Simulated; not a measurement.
**CH₃S radical (built from SMILES C[S]): a barrier at many levels of theory**

How high is the barrier of this step (H1–S3 formed, H1–C2 broken), and how far do cheaper methods land from CCSD(T)?

Computed with an electronic-structure code, Gaussian basis. Level: single points in def2-TZVPP on PBE0-D4/def2-TZVP structures.

Levels: SPW92, PBE-D4, BLYP-D4, r2SCAN-D4, B97M-V, PBE0-D4, B3LYP-D4, r2SCAN0-D4, BHLYP-D4, CAM-B3LYP-D4, wB97X-V, wB97M-V, B2PLYP, PBE-QIDH, RPA on PBE, Hartree-Fock, MP2, CCSD, CCSD(T). The reference is CCSD(T) at the basis limit, from triple and quadruple zeta. Zero-point energies come from PBE0-D4 vibrations.

Cores are frozen in the correlated methods. Orbitals are unrestricted. B3LYP uses VWN-RPA correlation. B2PLYP carries no dispersion term here.

4 further runs of the same task are left out: 4 set aside as unsound or not needed.

**1. The three structures**

Charge 0, multiplicity 2. The folders r, ts and p hold the start, the saddle and the end; their coordinates stand in the first inputs.

```
 pair  r (Å)  ts (Å)  p (Å)
H1–S3  2.340   1.442  1.342
H1–C2  1.096   1.483  2.315
```

**2. SPW92/def2-TZVPP**

r/in.yaml reads:

```yaml
crystal:
  periodic: [false, false, false]
  atoms:
    - {symbol: H, position_ang: [-0.951167, 0.257990, -0.528843]}
    - {symbol: C, position_ang: [0.029385, 0.116614, -0.059179]}
    - {symbol: S, position_ang: [-0.060115, -1.420826, 0.836893]}
    - {symbol: H, position_ang: [0.776472, 0.081974, -0.853030]}
    - {symbol: H, position_ang: [0.205326, 0.964248, 0.604259]}
basis:
  gaussian: {orbitals: def2-TZVPP}
magnetization: {spin_polarized: true, initial_magnetization: 1}
hamiltonian: {xc: lda}
```

ts/in.yaml reads:

```yaml
crystal:
  periodic: [false, false, false]
  atoms:
    - {symbol: H, position_ang: [-1.060557, -0.302064, -0.232579]}
    - {symbol: C, position_ang: [0.307324, 0.229009, -0.018253]}
    - {symbol: S, position_ang: [-0.396865, -1.264907, 0.610473]}
    - {symbol: H, position_ang: [0.873522, 0.207853, -0.941170]}
    - {symbol: H, position_ang: [0.276476, 1.130110, 0.581629]}
basis:
  gaussian: {orbitals: def2-TZVPP}
magnetization: {spin_polarized: true, initial_magnetization: 1}
hamiltonian: {xc: lda}
```

p/in.yaml reads:

```yaml
crystal:
  periodic: [false, false, false]
  atoms:
    - {symbol: H, position_ang: [-1.201093, -1.194445, -0.453908]}
    - {symbol: C, position_ang: [0.410611, 0.392845, 0.040220]}
    - {symbol: S, position_ang: [-0.799828, -0.620341, 0.690661]}
    - {symbol: H, position_ang: [0.641922, 0.403196, -1.012595]}
    - {symbol: H, position_ang: [0.948288, 1.018745, 0.735722]}
basis:
  gaussian: {orbitals: def2-TZVPP}
magnetization: {spin_polarized: true, initial_magnetization: 1}
hamiltonian: {xc: lda}
```

Each run has its own folder and the same command.

Launch:

```
$ dft run in.yaml --threads 2 --pin off --events-out ev --progress --plain --max-ram 4352MiB
```

The runs that follow: PBE-D4/def2-TZVPP; BLYP-D4/def2-TZVPP; r2SCAN-D4/def2-TZVPP; B97M-V/def2-TZVPP; PBE0-D4/def2-TZVPP; B3LYP-D4/def2-TZVPP; r2SCAN0-D4/def2-TZVPP; BHLYP-D4/def2-TZVPP; CAM-B3LYP-D4/def2-TZVPP; wB97X-V/def2-TZVPP; wB97M-V/def2-TZVPP; B2PLYP/def2-TZVPP; PBE-QIDH/def2-TZVPP; RPA on PBE/def2-TZVPP; CCSD(T)/def2-TZVPP; MP2/def2-QZVPP; Vibrations of the start structure; Vibrations of the end structure.

Q: Predict the outcome of this session. Wanted: barrier, CCSD(T)/CBS; reverse barrier, CCSD(T)/CBS; step energy, CCSD(T)/CBS; barrier with zero-point energy; step energy with zero-point energy; imaginary mode at the saddle; largest T1 diagnostic.

**Answer**, as computed:

| quantity | value |
| --- | --- |
| barrier, CCSD(T)/CBS | 40.2 kcal/mol |
| reverse barrier, CCSD(T)/CBS | 30.0 kcal/mol |
| step energy, CCSD(T)/CBS | +10.2 kcal/mol |
| barrier with zero-point energy | 36.2 kcal/mol |
| step energy with zero-point energy | +7.6 kcal/mol |
| imaginary mode at the saddle | 1556i cm⁻¹ |
| largest T1 diagnostic | 0.020 |

In words: wB97M-V is the best functional here (0.0 kcal/mol from CCSD(T)/CBS); SPW92 is the worst (-7.1 kcal/mol). Mean unsigned error by rung: LDA 7.1, GGA 3.2, meta-GGA 2.1, hybrid 1.7, range-separated hybrid 0.8, double hybrid 0.7 kcal/mol. PBE-D4 gives a barrier 4.5 kcal/mol too low, outside chemical accuracy (1 kcal/mol). Every functional without exact exchange puts the forward barrier too low. The barrier rises with the share of exact exchange, from BLYP-D4 through B3LYP-D4 to BHLYP-D4 (-2.0, +0.3, +4.1 kcal/mol). Hartree-Fock, with no correlation, is off by +10.9 kcal/mol. Zero-point motion lowers the barrier by 3.9 kcal/mol.

Run times: 60 of the runs behind this (inputs of 5 atoms) needed 0.65 to 30 s of wall time each (median 4.1 s), on 2 threads of Arm Neoverse V1. Among them: BLYP-D4/def2-TZVPP (3 runs), 1.2 to 3.6 s each; B3LYP-D4/def2-TZVPP (3 runs), 1.4 to 4.1 s each; r2SCAN-D4/def2-TZVPP (3 runs), 2.5 to 8.5 s each; wB97X-V/def2-TZVPP (3 runs), 4.1 to 13 s each; MP2/def2-QZVPP (3 runs), 4.3 to 12 s each; PBE0-D4/def2-TZVP vibrational analysis (3 runs), 23 to 30 s each. This isn't a like-for-like benchmark. The hosts were shared, and the program was a development build.
